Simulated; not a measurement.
This geometry of CH₅OPS (9 atoms, charge 0, multiplicity 1) is a first-order saddle point.

Computed with RKS PBE0/def2-SVP.

```xyz
9
Properties=species:S:1:pos:R:3
O -0.422 0.551 -1.523
C 0.596 0.736 -0.599
S 1.234 -0.791 0.175
P -0.312 -1.383 1.508
H -0.765 -0.344 -1.431
H 0.290 1.418 0.216
H 1.481 1.173 -1.093
H -1.434 -1.295 0.622
H -0.579 -0.111 2.108
```

Problem. Which two structures does it join? (They come from a converged band through this point; their orientation in space is the band's.)

Solution. No bond is made or broken. The dihedral H5–O1–C2–S3 goes from 71 to -59°.

Image 0:

```xyz
9
Properties=species:S:1:pos:R:3
O -0.354 0.487 -1.498
C 0.632 0.745 -0.573
S 1.370 -0.733 0.249
P -0.234 -1.518 1.381
H -1.145 0.193 -1.032
H 0.309 1.433 0.231
H 1.484 1.199 -1.101
H -1.247 -1.551 0.367
H -0.727 -0.302 1.960
```

Image 10:

```xyz
9
Properties=species:S:1:pos:R:3
O -0.604 0.352 -1.322
C 0.507 0.701 -0.578
S 1.273 -0.680 0.360
P -0.303 -1.337 1.624
H -0.343 -0.337 -1.946
H 0.199 1.485 0.130
H 1.344 1.091 -1.189
H -1.356 -1.235 0.664
H -0.628 -0.085 2.240
```

Problem. How far does it lie above each of them?

Solution. 0.074 eV above the first and 0.160 eV above the second. This is the barrier of this one path; another mechanism may lie lower.

The run took 100 s on 1 thread of AMD EPYC 9R45 96-Core Processor (Zen 5), with other jobs on the host, peak memory 0.21 GiB.
